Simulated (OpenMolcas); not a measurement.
# UHF/def2-SVPD (Cholesky decomposition) run of BN (boron nitride), part 2 of 2

OpenMolcas 26.06. Earlier steps stand in the parts before.

**3. The doublet anion, same level**

Contents of job.input:

```
* BN Hartree-Fock
&GATEWAY
BASLIB = $CurrDir
COORD
2
angstrom
B        0.000000       0.000000      -0.023520
N        0.000000       0.000000       1.291950
BASIS = def2-SVPD
GROUP = NoSym
&SEWARD
HIGH
&SCF
UHF
CHARGE = -1
SPIN = 2
PRORBITALS = 1 1
```

The basis set def2-SVPD is read from a file made from the Basis Set Exchange's data (not shown).

Run with:

```
export MOLCAS_MEM=1860
pymolcas job.input > job.log
```

The log of the run:

```text
--- Start Module: gateway ---

                                              &GATEWAY

                       available to each process: 1.9 GB of memory, 1 thread

 Basis Set     1 Label: B.DEF2-SVPD
 Basis set is read from library:.
 basistype.tbl is not found

 Basis Set     2 Label: N.DEF2-SVPD
 Basis set is read from library:.
 basistype.tbl is not found

++    Symmetry information:
      ---------------------

                    Character Table for C1

                             E
                    a        1  x, y, xy, Rz, z, xz, Ry, yz, Rx, I
--

++    Basis set information:
      ----------------------

      Basis set label: B.DEF2-SVPD.........

      Electronic valence basis set:
      ------------------
      Associated Effective Charge   5.000000 au
      Associated Actual Charge      5.000000 au
      Nuclear Model: Point charge

      Shell  nPrim  nBasis  Cartesian Spherical Contaminant
         s       8       4        X
         p       4       2        X
         d       2       2                 X

      Basis set label: N.DEF2-SVPD.........

      Electronic valence basis set:
      ------------------
      Associated Effective Charge   7.000000 au
      Associated Actual Charge      7.000000 au
      Nuclear Model: Point charge

      Shell  nPrim  nBasis  Cartesian Spherical Contaminant
         s       8       4        X
         p       4       2        X
         d       2       2                 X
--

++    Molecular structure info:
      -------------------------

                    ************************************************
                    **** Cartesian Coordinates / bohr, angstrom ****
                    ************************************************

     Center  Label                x              y              z                     x              y              z
        1      B1               0.000000       0.000000      -0.044446              0.000000       0.000000      -0.023520
        2      N2               0.000000       0.000000       2.441432              0.000000       0.000000       1.291950
--

            Nuclear Potential Energy             14.07953231 au

--- Stop Module: gateway /rc=_RC_ALL_IS_WELL_ ---

--- Start Module: seward ---

                                              &SEWARD

                       available to each process: 1.9 GB of memory, 1 thread

               SEWARD will generate:
                  Multipole Moment integrals up to order  2
                  Kinetic Energy integrals
                  Nuclear Attraction integrals (point charge)
                  One-Electron Hamiltonian integrals
                  Velocity integrals
                  Orbital angular momentum around (  0.0000   0.0000   1.3473 )
                  Velocity quadrupole around (  0.0000   0.0000   1.3473 )
                  Cholesky decomposed two-electron repulsion integrals
                   - CD Threshold:   1.00E-08

                   Integrals are discarded if absolute value <: 1.00E-40
                   Integral cutoff threshold is set to       <: 1.00E-40

            Nuclear Potential Energy             14.07953231 au

      Basis set specifications :
      Symmetry species         a
      Basis functions           40

--- Stop Module: seward /rc=_RC_ALL_IS_WELL_ ---

--- Start Module: scf ---

                                                &SCF

                       available to each process: 1.9 GB of memory, 1 thread

++    Input section:
      --------------

      Header of the integral files:

      Cartesian coordinates in angstrom:
      -----------------------------------------------------
      No.  Label        X            Y            Z
      -----------------------------------------------------
       1   B1         0.00000000   0.00000000  -0.02352000
       2   N2         0.00000000   0.00000000   1.29195000
      -----------------------------------------------------
      Nuclear repulsion energy =   14.07953231
--

++    Orbital specifications:
      -----------------------

      Symmetry species               1
                                     a
      Frozen orbitals                0
      Start temperature = 0.500
      End temperature   = 0.010
      Temperature Factor= 0.460
      Deleted orbitals               0
      Total number of orbitals      40
      Number of basis functions     40
--

      Molecular charge                          -1.000

++    Optimization specifications:
      ----------------------------

      SCF Algorithm: LK-Cholesky USCF
      LK screening threshold:                     4.50E-02
      Local-Exchange (LK) algorithm.
       - the density matrix is decomposed
      The actual AO density is used
      Number of density matrices in core                 5
      Maximum number of NDDO SCF iterations            400
      Maximum number of HF SCF iterations              400
      Threshold for SCF energy change             1.00E-09
      Threshold for density matrix                1.00E-04
      Threshold for Fock matrix                   1.50E-04
      Threshold for linear dependence             1.00E-09
      Threshold at which DIIS is turned on        1.50E-01
      Maximum depth in the DIIS procedure                5
      Maximum depth in the BFGS Hessian update          30
      Threshold at which QNR/C2DIIS is turned on  7.50E-02
      Threshold for Norm(delta) (QNR/C2DIIS)      1.00E-03
      All orbitals punched on: UHFORB
--

      Input vectors read from INPORB
      Orbital file label: *Guess orbitals

++ Convergence information
                               UHF SCF        iterations: Energy and convergence statistics

Iter     Tot. SCF        One-elec.       Two-elec.     Energy      Max Dij or  Max Fij      DNorm      TNorm      AccCon     Time
         Energy          Energy          Energy        Change      Delta Norm                                                in Sec.
   1   -76.709064079  -138.142310428    47.353714038   0.00E+00    3.81E-01*   3.22E-01*    5.25E+00   4.27E+01   None         0.
   2   -76.426439057  -128.113151503    37.607180135   2.83E-01*   1.68E-01*   4.49E-02*    4.53E+01   3.83E+01   EDIIS        0.
   3   -78.242925612  -137.479533422    45.157075499  -1.82E+00*   4.28E-01*   1.38E-01*    9.32E+00   4.19E+01   EDIIS        0.
   4   -78.629672424  -136.488600926    43.779396192  -3.87E-01*   4.08E-01*   2.14E-01*    4.79E+00   4.13E+01   EDIIS        0.
   5   -78.685594351  -140.695901780    47.930775118  -5.59E-02*   1.34E-01*   1.58E-01*    4.41E+00   4.32E+01   EDIIS        0.
   6   -78.949535093  -137.661157579    44.632090175  -2.64E-01*   9.82E-02*   5.03E-02*    4.72E+00   4.18E+01   EDIIS        0.
   7   -78.952866033  -138.764587848    45.732189503  -3.33E-03*   5.34E-02*   2.96E-02*    4.59E+00   4.23E+01   EDIIS        0.

       Fermi aufbau procedure completed!
      nOcc(alpha)=    7
      nOcc(beta) =    6

   8   -78.961674107  -138.119119829    45.077913411  -8.81E-03*   2.67E-02*   8.13E-03*    4.67E+00   4.20E+01   c2DIIS       0.
   9   -78.963277704  -138.275609311    45.232799296  -1.60E-03*   5.74E-02*   5.68E-03*    4.64E+00   4.21E+01   QNRc2DIIS    0.
  10   -78.964147006  -138.251475309    45.207795991  -8.69E-04*   1.10E+00*   4.69E-03*    4.63E+00   4.21E+01   QNRc2DIIS    0.
  11   -78.965503525  -137.997906769    44.952870933  -1.36E-03*   2.29E-01*   2.80E-02*    4.59E+00   4.20E+01   QNRc2DIIS    0.
  12   -78.975442603  -138.425424441    45.370449527  -9.94E-03*   1.61E-01*   1.70E-02*    4.53E+00   4.22E+01   QNRc2DIIS    0.
  13   -78.978645276  -138.161140208    45.102962620  -3.20E-03*   2.99E-02*   4.99E-03*    4.58E+00   4.21E+01   QNRc2DIIS    0.
  14   -78.978954091  -138.189200900    45.130714498  -3.09E-04*   5.28E-02*   1.96E-03*    4.58E+00   4.21E+01   QNRc2DIIS    0.
  15   -78.979172364  -138.192934968    45.134230293  -2.18E-04*   2.78E-02*   1.77E-03*    4.59E+00   4.21E+01   QNRc2DIIS    0.
  16   -78.979228000  -138.191247193    45.132486882  -5.56E-05*   4.38E-02*   2.22E-03*    4.59E+00   4.21E+01   QNRc2DIIS    0.
  17   -78.979312197  -138.177486068    45.118641560  -8.42E-05*   6.69E-03*   2.25E-04*    4.59E+00   4.21E+01   QNRc2DIIS    0.
  18   -78.979313859  -138.176155020    45.117308850  -1.66E-06*   1.75E-03*   1.11E-04     4.59E+00   4.21E+01   QNRc2DIIS    0.
  19   -78.979314194  -138.176250519    45.117404014  -3.34E-07*   5.73E-04    2.43E-05     4.59E+00   4.21E+01   QNRc2DIIS    0.
  20   -78.979314213  -138.176024756    45.117178232  -1.97E-08*   2.04E-04    9.75E-06     4.59E+00   4.21E+01   QNRc2DIIS    0.
  21   -78.979314216  -138.176099984    45.117253457  -2.31E-09*   2.41E-05    1.89E-06     4.59E+00   4.21E+01   QNRc2DIIS    0.
  22   -78.979314216  -138.176087791    45.117241264  -8.08E-11    1.39E-05    1.03E-06     4.59E+00   4.21E+01   QNRc2DIIS    0.

       Convergence after  22 Iterations
--

 *****************************************************************************************************************************
 *                                             SCF/KS-DFT Program, Final results                                             *
 *                                                       Final Results                                                       *
 *****************************************************************************************************************************

::    Total SCF energy                                -78.9793142157
      One-electron energy                            -138.1760877908
      Two-electron energy                              45.1172412643
      Nuclear repulsion energy                         14.0795323109
      Kinetic energy (interpolated)                    78.6809887795
      Virial theorem                                    1.0037915822
      Total spin, S(S+1)                                1.3221405208
      Total spin, S                                     0.7538502784
      Max non-diagonal density matrix element           0.0000054925
      Max non-diagonal Fock matrix element              0.0000009446

      All orbitals with orbital energies smaller than  E(LUMO)+0.5 are printed

++    Molecular orbitals:
      -------------------

      Title: UHF orbitals (alpha)

      Molecular orbitals for symmetry species 1: a

          Orbital            1         2         3         4         5         6         7         8         9        10
          Energy          -15.2535   -7.3538   -0.7076   -0.2679   -0.1695   -0.0901   -0.0901    0.2539    0.3479    0.3550
          Occ. No.          1.0000    1.0000    1.0000    1.0000    1.0000    1.0000    1.0000    0.0000    0.0000    0.0000

          Orbital           11        12        13        14        15        16        17        18        19        20
          Energy            0.3550    0.4100    0.4100    0.5104    0.5430    0.5430    0.6288    0.6288    0.6398    0.7356
          Occ. No.          0.0000    0.0000    0.0000    0.0000    0.0000    0.0000    0.0000    0.0000    0.0000    0.0000

--

      All orbitals with orbital energies smaller than  E(LUMO)+0.5 are printed

++    Molecular orbitals:
      -------------------

      Title: UHF orbitals (beta)

      Molecular orbitals for symmetry species 1: a

          Orbital            1         2         3         4         5         6         7         8         9        10
          Energy          -15.2876   -7.3166   -0.7976   -0.2432   -0.1821   -0.1821    0.2133    0.3531    0.3715    0.3954
          Occ. No.          1.0000    1.0000    1.0000    1.0000    1.0000    1.0000    0.0000    0.0000    0.0000    0.0000

          Orbital           11        12        13        14        15        16        17        18        19
          Energy            0.3954    0.4339    0.4339    0.4980    0.4980    0.5050    0.6608    0.6840    0.6840
          Occ. No.          0.0000    0.0000    0.0000    0.0000    0.0000    0.0000    0.0000    0.0000    0.0000

--

++    Molecular charges:
      ------------------

      Mulliken charges per centre and basis function type
      ---------------------------------------------------

                            B1                      N2
                     alpha        beta       alpha        beta
      1s           1.8478      1.2680      1.9486      1.9617
      2px          0.7149      0.1522      0.2811      0.8127
      2pz          0.5853      0.1173      0.6081      0.6477
      2py          0.7149      0.1522      0.2811      0.8127
      3d2+         0.0000      0.0000      0.0000      0.0000
      3d1+         0.0075      0.0359     -0.0035     -0.0009
      3d0          0.0071      0.0054      0.0030     -0.0001
      3d1-         0.0075      0.0359     -0.0035     -0.0009
      3d2-         0.0000      0.0000      0.0000      0.0000
      Total        3.8850      1.7670      3.1150      4.2330
      Total              5.6520                  7.3480

      Charge           -0.6520                 -0.3480

      Total electronic charge=   13.000000

      Total            charge=   -1.000000
--

++    Molecular orbitals:
      -------------------

      Title: Natural orbitals

      Molecular orbitals for symmetry species 1: a

          Orbital            1         2         3         4         5         6         7         8         9        10
          Energy          -15.2543   -7.3454   -0.4233   -0.5608   -0.0888   -0.0888    0.0450    0.4361    0.4361    0.8682
          Occ. No.          2.0000    2.0000    1.9984    1.9975    1.8474    1.8474    1.0000    0.1526    0.1526    0.0025

          Orbital           11        12        13        14        15        16        17        18        19        20
          Energy            0.7559    1.1828    1.7420    0.4869    0.4839    0.5062    0.4223    0.5062    0.4223    0.9115
          Occ. No.          0.0016    0.0000    0.0000    0.0000    0.0000    0.0000    0.0000    0.0000    0.0000    0.0000

          Orbital           21        22        23        24        25        26        27        28        29        30
          Energy            0.6432    0.6432    1.2172    1.1243    1.2185    0.8459    0.8459    1.6135    1.2750    1.2723
          Occ. No.          0.0000    0.0000    0.0000    0.0000    0.0000    0.0000    0.0000    0.0000    0.0000    0.0000

          Orbital           31        32        33        34        35        36        37        38        39        40
          Energy            2.4770    2.4249    1.6565    1.6565    1.8476    1.8662    3.0189    3.1515    3.0189    3.1652
          Occ. No.          0.0000    0.0000    0.0000    0.0000    0.0000    0.0000    0.0000    0.0000    0.0000    0.0000

--

++    Molecular properties:
      ---------------------

      Charge (e):
                      =   -1.0000
      Dipole Moment (debye):
      Origin of the operator (angstrom)=    0.0000    0.0000    0.7129
                   X= -3.6141E-13               Y=  2.9617E-13               Z= -1.2279E+00           Total=  1.2279E+00
      Center of Charge (angstrom)
                     X=    0.00000000               Y=   -0.00000000               Z=    0.96857921
      Quadrupole Moment (debye*angstrom):
      Origin of the operator (angstrom)=    0.0000    0.0000    0.7129
                  XX= -1.6058E+01              XY=  2.2262E-15              XZ= -2.6095E-13              YY= -1.6058E+01
                  YZ=  8.0800E-14              ZZ= -1.8886E+01
      In traceless form (debye*angstrom)
                  XX=  1.4142E+00              XY=  3.3393E-15              XZ= -3.9143E-13              YY=  1.4142E+00
                  YZ=  1.2120E-13              ZZ= -2.8285E+00
--

--- Stop Module: scf /rc=_RC_ALL_IS_WELL_ ---
--- Module scf spent 1 second ---

.##################.
.# Happy landing! #.
.##################.

    Timing: Wall=2.19 User=1.88 System=0.30
```

Run time: 2.4 s. Hardware: 1 thread of Arm Neoverse V1, shared host; peak memory 0.16 GiB.

**4. Outcome**

The summary covers parts 1 to 2.

Level: UHF/def2-SVPD (Cholesky decomposition).

| quantity | value |
| --- | --- |
| triplet BN: total energy | -78.92806 Eh |
| triplet BN: dipole moment | 2.81 D |
| triplet BN: HOMO energy (highest over α and β) | -11.84 eV |
| triplet BN: LUMO energy (lowest over α and β) | -0.28 eV |
| triplet BN: ⟨S²⟩ | 2.049 |
| doublet anion: total energy | -78.97931 Eh |
| doublet anion: HOMO energy (highest over α and β) | -2.45 eV |
| doublet anion: LUMO energy (lowest over α and β) | 5.80 eV |
| doublet anion: ⟨S²⟩ | 1.322 |
| vertical electron affinity (to the doublet anion) | 1.395 eV |

At fixed nuclei the extra electron is bound by 1.39 eV (32 kcal/mol). ⟨S²⟩ (doublet anion) is 1.32 where a pure doublet has 0.75: the reference is spin-contaminated.
